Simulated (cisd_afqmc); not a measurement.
Input (AFQMC/CISD/cc-pVDZ; cisd_afqmc is a phaseless AFQMC code with CISD trial states that reads the integrals written by the unnamed code):

Unnamed-code input:
```python
import cisd_afqmc

open("ham.yaml", "w").write("""\
crystal:
  periodic: [false, false, false]
  atoms:
    - {symbol: F, position_ang: [-0.02225252, 1.11779558, -0.29098290]}
    - {symbol: O, position_ang: [0.18529947, -0.00260891, 0.50398691]}
    - {symbol: F, position_ang: [-0.07464433, -1.11750055, -0.28329124]}
    - {symbol: H, position_ang: [-0.61032413, 0.01821598, 1.13657204]}
basis:
  gaussian:
    orbitals: cc-pVDZ
total_charge: 1
magnetization: {spin_polarized: false}
correlation: {method: ccsd, electrons: outside_noble_gas, hamiltonian_folder: ham}
""")
rep = cisd_afqmc.dft("ham.yaml")
e_ccsd = rep["correlation"]["coupled_cluster"]["energy"]["hartree"]
out = cisd_afqmc.run("ham", e_ccsd, trial="CISD", walkers=200, populations=8, threads=8, dt=0.005, steps=40, early=24, settle=10, least=32,
    cut=5e-5, rank_cut=2e-4, target=0.0004, seconds=1500, seed=1, memory=17280, gpu=False)
```

Output:

```
orbitals 44, occupied [10], factors 242 of 443, rank of the doubles 168 of 340
E(HF) = -273.639112
E(CCSD) on the cut factors = -274.241464, shift to the whole factors -0.000010
Energy of the trial state on the determinant = -274.241500
  tau behind 7.2 of longer steps, mean of the populations' last blocks
   2.0  -274.25818
   4.0  -274.26160
   6.0  -274.26079
   8.0  -274.25988
  10.0  -274.26068
  12.0  -274.26003
  14.0  -274.25810
  16.0  -274.26055
  18.0  -274.25881
  20.0  -274.26263
  22.0  -274.25991
  24.0  -274.26064
  26.0  -274.26096
blocks 1009 (0 outliers left out), error by blocks joined: 1: 0.00024, 2: 0.00028, 4: 0.00033, 8: 0.00036, 16: 0.00039
E(AFQMC/CISD) = -274.26040 +/- 0.00039
```

A triplet may lie lower; no result for it is given here.
